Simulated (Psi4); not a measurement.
# C2H4Cl2 (SMILES CC(Cl)Cl): MN15/cc-pVDZ (sweep point 1)

Aim: the energy change on altering one bond length of C2H4Cl2 at MN15/cc-pVDZ (sweep point 1), from 2 runs. 

The results are computed with Psi4 1.11.

## Step 1: The molecule

C2H4Cl2 has 8 atoms, charge 0, and is taken as a singlet. SMILES: `CC(Cl)Cl`. The shape is that of a PBE0-D4/def2-TZVP optimisation.

Bond lengths: C1–C2 1.504 Å, C2–Cl3 1.777 Å, C2–Cl4 1.777 Å, C1–H5 1.090 Å, C1–H6 1.091 Å, C1–H7 1.091 Å, C2–H8 1.087 Å. Some angles: C1–C2–Cl3 110.8°, C1–C2–Cl4 110.8°, Cl3–C2–Cl4 110.4°, C1–C2–H8 112.5°, Cl3–C2–H8 106.0°, Cl4–C2–H8 106.0°, C2–C1–H5 110.4°, C2–C1–H6 109.6°, C2–C1–H7 109.6°, H5–C1–H6 109.0°.

## Step 2: The energy at MN15/cc-pVDZ (sweep point 1)

calc.dat reads:

```
memory 1600 mb

molecule {
  0 1
  C      0.213020     0.798120    -0.002120
  C     -0.185930    -0.645420     0.131760
  Cl     1.107800    -1.715690    -0.450970
  Cl    -1.697540    -0.967710    -0.745710
  H      0.389570     1.047800    -1.048450
  H     -0.583060     1.435840     0.385990
  H      1.127130     0.979860     0.565730
  H     -0.370980    -0.932790     1.163760
  symmetry c1
}

set {
  basis cc-pVDZ
  puream true
  scf_type pk
  dft_radial_points 99
  dft_spherical_points 590
}

E = energy("mn15")
```

Started as:

```bash
psi4 calc.dat calc.out -n 1
```

calc.out, shortened:

```text
[...]
  Running in c1 symmetry.
[...]
  Nuclear repulsion =  209.822857765772625
[...]
  Multiplicity = 1
[...]
  Nalpha       = 25
  Nbeta        = 25
[...]
    Number of basis functions: 84
[...]
   @RKS iter   1:  -998.55480351835661   -6.87587e-02   5.94224e-03 DIIS/ADIIS
[...]
   @RKS iter   8:  -998.68761213949278   -1.33208e-08   3.48380e-07 DIIS
[...]
    Orbital Energies [Eh]
    ---------------------
    Doubly Occupied:
       1A   -100.376351     2A   -100.376350     3A    -10.176959
       4A    -10.074071     5A     -9.163133     6A     -9.163016
       7A     -7.194768     8A     -7.194767     9A     -7.179758
      10A     -7.179757    11A     -7.179389    12A     -7.179387
      13A     -0.949056    14A     -0.852377    15A     -0.788907
      16A     -0.653549    17A     -0.536235    18A     -0.510107
      19A     -0.482444    20A     -0.433982    21A     -0.430581
      22A     -0.366290    23A     -0.360121    24A     -0.341307
      25A     -0.339824
[...]
  @RKS Final Energy:  -998.68761213949278
   => Energetics <=
    Nuclear Repulsion Energy =            209.8228577657726248
    One-Electron Energy =               -1793.8173468979466634
    Two-Electron Energy =                 624.4172471748483986
    DFT Exchange-Correlation Energy =     -39.1103701821671450
    Empirical Dispersion Energy =           0.0000000000000000
    VV10 Nonlocal Energy =                  0.0000000000000000
    Total Energy =                       -998.6876121394927850
[...]
 Multipole Moments:
 ------------------------------------------------------------------------------------
     Multipole            Electronic (a.u.)      Nuclear  (a.u.)        Total (a.u.)
 ------------------------------------------------------------------------------------
 L = 1.  Multiply by 2.5417464519 to convert [e a0] to [Debye]
 Dipole X            :         -1.3395217            1.4538219            0.1143002
 Dipole Y            :         -5.9480976            6.5811276            0.6330300
 Dipole Z            :         -2.3453508            2.8639390            0.5185882
 Magnitude           :                                                    0.8262719
[...]
```

Wall time 44 s (1 thread of Intel Xeon at 2.70GHz, shared host); peak memory 1.1 GiB.

## Step 3: The distorted shape

job.in reads:

```
memory 1600 MB

molecule {
  0 1
  C      0.071777     0.598371     0.834964
  C     -0.327173    -0.845169     0.968844
  Cl     0.966557    -1.915439     0.386114
  Cl    -1.838783    -1.167459     0.091374
  H      0.389570     1.047800    -1.048450
  H     -0.724303     1.236091     1.223074
  H      0.985887     0.780111     1.402814
  H     -0.512223    -1.132539     2.000844
  symmetry c1
}

set {
  basis                cc-pVDZ
  puream               true
  scf_type             pk
  dft_radial_points    99
  dft_spherical_points 590
}

e, wfn = energy('mn15', return_wfn=True)
```

Started as:

```bash
psi4 -n 1 job.in job.out
```

job.out, shortened:

```text
[...]
  Running in c1 symmetry.
[...]
  Nuclear repulsion =  207.158694233311195
[...]
  Multiplicity = 1
[...]
  Nalpha       = 25
  Nbeta        = 25
[...]
    Number of basis functions: 84
[...]
   @RKS iter   1:  -998.34961622698336   -1.09281e-01   6.63671e-03 ADIIS/DIIS
[...]
   @RKS iter   9:  -998.55801024998243   -4.91889e-09   2.29398e-07 DIIS
[...]
    Orbital Energies [Eh]
    ---------------------
    Doubly Occupied:
       1A   -100.379373     2A   -100.379373     3A    -10.186596
       4A    -10.124381     5A     -9.166053     6A     -9.165934
       7A     -7.197944     8A     -7.197943     9A     -7.182614
      10A     -7.182614    11A     -7.182133    12A     -7.182131
      13A     -0.952637    14A     -0.855223    15A     -0.784330
      16A     -0.647433    17A     -0.537384    18A     -0.517927
      19A     -0.481036    20A     -0.438166    21A     -0.371991
      22A     -0.362041    23A     -0.345492    24A     -0.342319
      25A     -0.327474
[...]
  @RKS Final Energy:  -998.55801024998243
   => Energetics <=
    Nuclear Repulsion Energy =            207.1586942333111949
    One-Electron Energy =               -1788.2943056068888836
    Two-Electron Energy =                 621.5937917185320885
    DFT Exchange-Correlation Energy =     -39.0161905949369299
    Empirical Dispersion Energy =           0.0000000000000000
    VV10 Nonlocal Energy =                  0.0000000000000000
    Total Energy =                       -998.5580102499824307
[...]
 Multipole Moments:
 ------------------------------------------------------------------------------------
     Multipole            Electronic (a.u.)      Nuclear  (a.u.)        Total (a.u.)
 ------------------------------------------------------------------------------------
 L = 1.  Multiply by 2.5417464519 to convert [e a0] to [Debye]
 Dipole X            :         -1.5316822            1.5834446            0.0517624
 Dipole Y            :         -6.2743498            6.7644429            0.4900931
 Dipole Z            :         -1.3447047            2.0957234            0.7510187
 Magnitude           :                                                    0.8982760
[...]
```

Run time: 44 s. Hardware: 1 thread of Intel Xeon at 2.70GHz, shared host; peak memory 1 GiB.

## Step 4: Outcome

Level: MN15/cc-pVDZ (sweep point 1).

```
                                                         quantity          value
                                        first shape: total energy  -998.68761 Eh
                                       first shape: dipole moment         2.10 D
                                         first shape: HOMO energy       -9.25 eV
                                         first shape: LUMO energy        1.23 eV
                                       first shape: HOMO–LUMO gap       10.48 eV
                                    distorted shape: total energy  -998.55801 Eh
                                   distorted shape: dipole moment         2.28 D
                                     distorted shape: HOMO energy       -8.91 eV
                                     distorted shape: LUMO energy       -1.71 eV
                                   distorted shape: HOMO–LUMO gap        7.20 eV
energy change with the C1–H5 bond stretched from 1.090 to 1.962 Å       3.527 eV
```

**Reading.** With the C1–H5 bond stretched from 1.090 to 1.962 Å the energy rises by 3.53 eV (81 kcal/mol). The first shape isn't relaxed at this level, so the change isn't measured from a minimum. A restricted reference can't describe the breaking bond well at this length.
